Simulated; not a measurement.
Molecule: 1-methylsilolane, C$_{5}$H$_{12}$Si (charge 0, singlet). 
Structure (B3LYP-D3(BJ)/def2-TZVP minimum search):
SMILES: C[SiH]1CCCC1
```xyz
18

C      2.3856     0.2289     0.2073
Si     0.7427    -0.3192    -0.5158
C     -0.4641     1.1047    -0.8483
C     -1.4922     0.9795     0.2977
C     -1.7358    -0.5120     0.5753
C     -0.3691    -1.2137     0.7328
H      2.9670     0.8011    -0.5187
H      2.9874    -0.6293     0.5145
H      2.2287     0.8598     1.0854
H      1.0001    -1.1326    -1.7346
H     -0.9583     0.9546    -1.8121
H      0.0036     2.0900    -0.8803
H     -2.4259     1.4985     0.0684
H     -1.0874     1.4458     1.2022
H     -2.3724    -0.6541     1.4520
H     -2.2703    -0.9462    -0.2758
H     -0.4373    -2.2923     0.5888
H      0.0210    -1.0511     1.7425
```
Charge 0, spin multiplicity 1.


Property: enthalpy of formation at 298 K (from the atomisation energy, B3LYP-D3(BJ)/def2-TZVP harmonic zero-point and thermal terms from the program, and the atoms' enthalpies of formation in the G2/97 table, which holds older values for B and Si; no spin-orbit terms, and no core term in the frozen-core levels), in kcal/mol. Valence correlation only, unless marked. Open shells are spin-unrestricted. No spin-orbit coupling. No relativistic terms. The coupled-cluster limit lacks core correlation, which all-electron functionals hold. CBS marks a two-point X^-3 extrapolation of the correlation energy; Hartree-Fock from the larger set.

```csv
level,program,enthalpy of formation at 298 K (kcal/mol)
HF/6-31G*,unnamed code,382.7
revPBE-D4/def2-TZVPD,unnamed code + dftd4,-15.3
revPBE/def2-TZVPD,unnamed code,15.7
PBE0-D3(BJ)/def2-TZVPD,unnamed code + dftd3,-34.5
LC-wPBE-D4/def2-TZVPD,unnamed code + dftd4,-33.7
LC-wPBE/def2-TZVPD,unnamed code,-22.7
B2GP-PLYP-D3(BJ)/def2-TZVPD,unnamed code + dftd3,-5.2
```

Q: Estimate the value at CCSD(T)/CBS(cc-pV(T+d)Z,cc-pV(Q+d)Z) as computed with an electronic-structure code.

A: -23.9 kcal/mol
